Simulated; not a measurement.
The gradient vanishes at this geometry of CH3 (point group D3h).

```xyz
4

C      0.0000    -0.0001     0.0000
H     -0.5392    -0.0001     0.9338
H     -0.5392    -0.0001    -0.9338
H      1.0783     0.0003     0.0000
```
Charge 0, spin multiplicity 2.

Q: Is this stationary point a minimum or a saddle point for CAM-B3LYP/def2-TZVP, unrestricted? Give the evidence from the Hessian.

A: Minimum. Vibrational wavenumbers (cm⁻¹): 548, 1414, 1414, 3133, 3309, 3309. At this point <S²> = 0.75.
